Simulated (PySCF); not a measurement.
Isomers of C4H4F2 and their computed core-level spectra.

Level of theory: delta-SCF UKS SCAN, pcX-2 on the ionised atom, pcseg-1 elsewhere, spin-free X2C (PySCF 2.14.0). Geometries: PBE0-D3(BJ)/def2-SVP; isolated species, one conformer each.

Line lists (1s up to Mg, 2p3/2 beyond; areas count atoms within a level, one atom standing for each set equivalent by bonding):
1. C 1s: 291.18 (area 1), 291.61 (area 1), 293.21 (area 1), 293.88 (area 1) eV; F 1s: 692.78 (area 1), 693.75 (area 1) eV
2. C 1s: 291.30 (area 1), 291.74 (area 1), 291.75 (area 1), 295.39 (area 1) eV; F 1s: 692.69 eV
3. C 1s: 291.27 (area 1), 291.38 (area 1), 291.54 (area 1), 296.44 (area 1) eV; F 1s: 693.09 eV
4. C 1s: 290.23 (area 1), 291.22 (area 1), 292.89 (area 1), 293.38 (area 1) eV; F 1s: 693.28 (area 1), 693.38 (area 1) eV

Structures:
A. `FCC1=C(F)C1`
B. `CC1=CC1(F)F`
C. `C=C(F)/C=C/F`
D. `C#CC(C)(F)F`

Q: Which list belongs to which compound?

A: 
- 1 = A: another candidate has the same counts of sites, so positions decide. C 1s: 291.18 fully substituted alkene carbon, 291.61 allylic carbon, 293.21 vinylic C–F carbon, 293.88 sp3 C–F carbon; F 1s: 692.78 alkyl fluorine, 693.75 vinyl fluorine.
- 2 = B: another candidate has the same counts of sites, so positions decide. C 1s: 291.30 alkene CH carbon, 291.74 fully substituted alkene carbon, 291.75 allylic carbon, 295.39 CF2 carbon; F 1s: 692.69 fluorine of a CF2 group (×2).
- 3 = D: another candidate has the same counts of sites, so positions decide. C 1s: 291.27 terminal alkyne carbon, 291.38 alkyne carbon, 291.54 methyl carbon, 296.44 CF2 carbon; F 1s: 693.09 fluorine of a CF2 group (×2).
- 4 = C: another candidate has the same counts of sites, so positions decide. C 1s: 290.23 terminal =CH2 carbon, 291.22 alkene CH carbon, 292.89 vinylic C–F carbon, 293.38 vinylic C–F carbon; F 1s: 693.28 vinyl fluorine, 693.38 vinyl fluorine.

4 of these hole states are spin-contaminated (⟨S²⟩ up to 0.89, against 0.75; counted from 0.85) and less certain.

Time and hardware: 4 timed runs behind this (inputs of 10 atoms) needed 37 to 51 s of wall time each, on one thread of Arm Neoverse N1 (where recorded). Some hosts were shared with other jobs.
